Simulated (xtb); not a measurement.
xtb input (GFN1-xTB):

```bash
xtb mol.xyz --gfn 1 --opt tight --chrg 0 --uhf 0
```
mol.xyz:
```
2

Li    -0.00000000    -0.00000000    -0.39768250
H      0.00000000     0.00000000     1.19304749
```

End of the output:

```
         :::::::::::::::::::::::::::::::::::::::::::::::::::::
         ::                     SUMMARY                     ::
         :::::::::::::::::::::::::::::::::::::::::::::::::::::
         :: total energy              -0.883397581726 Eh    ::
         :: gradient norm              0.000000220867 Eh/a0 ::
         :: HOMO-LUMO gap              4.623546194296 eV    ::
         ::.................................................::
         :: SCC energy                -0.887786955701 Eh    ::
         :: -> electrostatic           0.009299410638 Eh    ::
Note: The following floating-point exceptions are signalling: IEEE_DENORMAL
normal termination of xtb
         :: repulsion energy           0.004471204241 Eh    ::
         :: dispersion energy         -0.000081830265 Eh    ::
         :: halogen bond corr.         0.000000000000 Eh    ::
         :: add. restraining           0.000000000000 Eh    ::
         :: total charge              -0.000000000000 e     ::
         :::::::::::::::::::::::::::::::::::::::::::::::::::::

           -------------------------------------------------
          |                Property Printout                |
           -------------------------------------------------

    * Orbital Energies and Occupations

         #    Occupation            Energy/Eh            Energy/eV
      -------------------------------------------------------------
         1        2.0000           -0.4089115             -11.1270 (HOMO)
         2                         -0.2389993              -6.5035 (LUMO)
         3                         -0.1740545              -4.7363
         4                         -0.1740545              -4.7363
         5                         -0.0175678              -0.4780
         6                          0.3443174               9.3694
      -------------------------------------------------------------
                  HL-Gap            0.1699122 Eh            4.6235 eV
             Fermi-level           -0.3239554 Eh           -8.8153 eV

  Mulliken/CM5 charges         n(s)   n(p)   n(d)
     1Li    0.27511  0.26657   0.409  0.316  0.000
     2H    -0.27511 -0.26657   1.275  0.000  0.000

Wiberg/Mayer (AO) data.
largest (>0.10) Wiberg bond orders for each atom

 ---------------------------------------------------------------------------
     #   Z sym  total        # sym  WBO       # sym  WBO       # sym  WBO
 ---------------------------------------------------------------------------
     1   3 Li   0.924 --     2 H    0.924
     2   1 H    0.924 --     1 Li   0.924
 ---------------------------------------------------------------------------

Topologies differ in total number of bonds
Writing topology from bond orders to xtbtopo.mol

 dipole moment from electron density (au)
     X       Y       Z
   0.0000  -0.0000  -2.3378  total (Debye):    5.942

           -------------------------------------------------
          |                Geometry Summary                 |
           -------------------------------------------------

      molecular mass/u    :        7.9479774
   center of mass at/Å    :        0.0000000       0.0000000      -0.1432271
  moments of inertia/u·Å² :        0.1345405E-49   0.1849041E+01   0.1849041E+01
rotational constants/cm⁻¹ :        0.1252979E+52   0.9116959E+01   0.9116959E+01

 * 1 selected distances

     #   Z          #   Z                                           value/Å
     0   0          0   0                                         0.0000000 (max)

 * 0 distinct bonds (by element types)

   Z      Z             #   av. dist./Å        max./Å        min./Å

optimized geometry written to: xtbopt.xyz

           -------------------------------------------------
          | TOTAL ENERGY               -0.883397581726 Eh   |
          | GRADIENT NORM               0.000000220867 Eh/α |
          | HOMO-LUMO GAP               4.623546194296 eV   |
           -------------------------------------------------

------------------------------------------------------------------------
------------------------------------------------------------------------
 total:
 SCF:
 ANC optimizer:
```
